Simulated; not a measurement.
Input file:

```yaml
crystal:
  periodic: [false, false, false]
  atoms:
    - {symbol: C, position_ang: [0.000000, 0.000000, 1.000843]}
    - {symbol: Mg, position_ang: [0.000000, 0.000000, -1.006122]}
    - {symbol: H, position_ang: [0.000000, 0.000000, 2.707843]}
    - {symbol: H, position_ang: [0.000000, 0.000000, -2.702564]}
basis:
  gaussian: {orbitals: 6-31G}
magnetization: {spin_polarized: false, initial_magnetization: 2}
correlation: {method: sc_nevpt2, electrons: outside_noble_gas}
scf: {lower_state_search: light}
```

```sh
$ dft run in.yaml --threads 1 --pin off --events-out ev --progress --plain --max-ram 2393MiB
```

(1) One thing in this input was set wrong on purpose, beside settings that are merely unusual. What is the gravest fault, and what does the program do?

Answers

(1) Method needs an active space. How the run ends: refused.
```
Error: this correlation method needs an active space: name one as the reference
```

Timing: the CCSD(T)/6-31G run behind this (4 atoms in its input) lasted 0.03 s of wall time on one thread of Arm Neoverse V1. The host was shared with other jobs. The program was a development build.
